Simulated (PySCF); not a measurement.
**doublet HBS+: levels of theory compared**

Wanted: a comparison of 6 runs (UB3LYP/STO-6G, UPBE/STO-6G, UMP2/STO-6G, NEVPT2(3,3)/STO-6G, ROCCSD(T)/STO-6G, FCI/STO-6G) of doublet HBS+. The job is set up through a Python script.

The calculation is run with PySCF 2.14.0.

9 further runs of the same task are left out: 9 set aside as unsound or not needed.

## (1) The molecule

HBS+ has 3 atoms, charge +1, and is taken as a doublet. As SMILES of the parent species, `B=S`. Geometry: relaxed at PBE0-D4/def2-TZVP. That shape belongs to the parent species and isn't relaxed for this state.

Bond lengths: B1–S2 1.598 Å, B1–H3 1.175 Å. Angles: S2–B1–H3 180.0°.

## (2) The energy at UB3LYP/STO-6G (run 1)

File calc.py:

```python
from pyscf import gto, dft

mol = gto.Mole()
mol.atom = [
    ('B', (-0.038660, -0.014560, 0.134750)),
    ('S', (0.399170, 0.147640, -1.393290)),
    ('H', (-0.360510, -0.133080, 1.258530)),
]
mol.spin = 1
mol.charge = 1
mol.basis = 'sto-6g'
mol.max_memory = 1860
mol.verbose = 3
mol.build()

myscf = dft.UKS(mol, xc='b3lyp')
myscf.grids.level = 5
myscf.conv_tol = 1e-10
myscf.kernel()
if not myscf.converged:
    myscf = myscf.newton().run(myscf.mo_coeff, myscf.mo_occ)

energy = myscf.e_tot
print('Final energy', energy)
```

Run with:

```console
$ OMP_NUM_THREADS=1 python calc.py
```

Standard output:

```text
WARN: HOMO -0.280536083271695 >= LUMO -0.280536083271694

converged SCF energy = -421.854012740193  <S^2> = 0.75142267  2S+1 = 2.0014222
Final energy -421.8540127401933
```

It took 3 s on 1 thread of Arm Neoverse V1, shared host; peak memory 0.18 GiB.

## (3) A single-point energy at UPBE/STO-6G (run 2)

File input.py:

```python
from pyscf import gto, dft

system = gto.Mole()
system.atom = '''
B       -0.038660      -0.014560       0.134750
S        0.399170       0.147640      -1.393290
H       -0.360510      -0.133080       1.258530
'''
system.verbose = 3
system.spin = 1
system.max_memory = 1860
system.basis = 'sto-6g'
system.charge = 1
system.build()

mf = dft.UKS(system, xc='pbe')
mf.grids.level = 5
mf.conv_tol = 1e-10
mf.kernel()
if not mf.converged:
    mf = mf.newton().run(mf.mo_coeff, mf.mo_occ)

e_tot = mf.e_tot
print('Final energy', e_tot)
```

Run with:

```console
$ OMP_NUM_THREADS=1 python input.py
```

Standard output:

```text
WARN: HOMO -0.267009212470001 >= LUMO -0.267009212469999

converged SCF energy = -421.621603124673  <S^2> = 0.75102193  2S+1 = 2.0010217
Final energy -421.62160312467336
```

Run time: 2.6 s. Hardware: 1 thread of Arm Neoverse V1, shared host; peak memory 0.18 GiB.

## (4) A single-point energy at UMP2/STO-6G (run 3)

File job.py:

```python
from pyscf import gto, scf, mp

system = gto.M(
    atom='''
B     -0.038660    -0.014560     0.134750
S      0.399170     0.147640    -1.393290
H     -0.360510    -0.133080     1.258530
''',
    basis='sto-6g',
    spin=1,
    max_memory=1860,
    charge=1,
    verbose=3,
)

calc0 = scf.UHF(system)
calc0.conv_tol = 1e-10
calc0.kernel()
if not calc0.converged:
    calc0 = calc0.newton().run(calc0.mo_coeff, calc0.mo_occ)

pt = mp.MP2(calc0, frozen=6).run()
e_tot = pt.e_tot
print('E = %.10f Eh' % e_tot)
```

Run with:

```console
$ OMP_NUM_THREADS=1 python job.py
```

Standard output:

```text
converged SCF energy = -421.089626997073  <S^2> = 0.76249148  2S+1 = 2.0124527
E(UMP2) = -421.152508240922  E_corr = -0.0628812438493793
E(SCS-UMP2) = -421.154575198351  E_corr = -0.0649482012783944
E = -421.1525082409 Eh
```

Wall time 0.91 s (1 thread of Arm Neoverse V1, shared host); peak memory 0.11 GiB.

Runs 4 to 5 aren't shown in full; the table further down has their settings and results.

## (5) A single-point energy at FCI/STO-6G (run 6)

File calc.py:

```python
from pyscf import gto, scf, mcscf

mol = gto.M(
    atom='''
B     -0.073057    -0.027514     0.254641
S      0.754322     0.278999    -2.632937
H     -0.681265    -0.251485     2.378277
''',
    charge=1,
    max_memory=1860,
    spin=1,
    basis='sto-6g',
    unit='bohr',
    verbose=3,
)

hf = scf.ROHF(mol)
hf.conv_tol = 1e-10
hf.kernel()
if not hf.converged:
    hf = hf.newton().run(hf.mo_coeff, hf.mo_occ)

cas = mcscf.CASCI(hf, hf.mo_coeff.shape[-1] - 6, (mol.nelec[0] - 6, mol.nelec[1] - 6))  # full CI above the frozen core
cas.fix_spin_(ss=0.75)
cas.kernel()
e_final = cas.e_tot
print(f'total energy: {e_final:.8f} hartree')
```

Run with:

```console
$ OMP_NUM_THREADS=1 python calc.py
```

Standard output:

```text
converged SCF energy = -421.088751641626
CASCI E = -421.173197052577  E(CI) = -21.2641154153665  S^2 = 0.7500000
total energy: -421.17319705 hartree
```

Wall time 1.1 s (1 thread of Arm Neoverse V1, shared host); peak memory 0.12 GiB.

## (6) All runs side by side

| run | level | integration grid | frozen core orbitals | energy (Eh) | ⟨S²⟩ | wall time |
| --- | --- | --- | --- | --- | --- | --- |
| 1 | UB3LYP/STO-6G | 5 | – | -421.854013 | 0.751 | 3 s |
| 2 | UPBE/STO-6G | 5 | – | -421.621603 | 0.751 | 2.6 s |
| 3 | UMP2/STO-6G | – | 6 | -421.152508 | 0.762 | 0.91 s |
| 4 | NEVPT2(3,3)/STO-6G | – | – | -421.158050 | – | 1 s |
| 5 | ROCCSD(T)/STO-6G | – | 6 | -421.172527 | 0.750 | 1 s |
| 6 | FCI/STO-6G | – | 6 | -421.173197 | – | 1.1 s |

## (7) Results

```
                                          quantity          value
                               run 6: total energy  -421.17320 Eh
run 6: correlation energy (6 core orbitals frozen)      -84.4 mEh
```

Against full CI in this basis: UMP2 +20.7 mEh; ROCCSD(T) +0.7 mEh. Totals of different functionals can't be ranked against each other. In runs 1, 2, 3, 4, 5, 6 the basis is minimal, so the values are rough. All runs together took 9.6 s, the longest 3 s.
